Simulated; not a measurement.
## Elastic constant C12 of fluorite BaF₂ at several levels of theory

No measured value is used here.

```json
[
 {"level (code)": "LDA", "value (GPa)": "___", "cell (Å³/atom)": "18.40"},
 {"level (code)": "PBE", "value (GPa)": "37.2", "cell (Å³/atom)": "20.31"},
 {"level (code)": "PBEsol", "value (GPa)": "44.6", "cell (Å³/atom)": "19.27"},
 {"level (code)": "r²SCAN", "value (GPa)": "44.5", "cell (Å³/atom)": "19.80"},
 {"level (code)": "HSE06", "value (GPa)": "40.3", "cell (Å³/atom)": "19.93"}
]
```

Q: Fill in the missing entries.

A: 
- LDA, value (GPa): 54.8

Each level is taken at its own relaxed cell. Cutoffs differ between the levels. The program's density-functional and Hartree–Fock values are scalar-relativistic unless marked +SOC, with PAW data made under PBE.
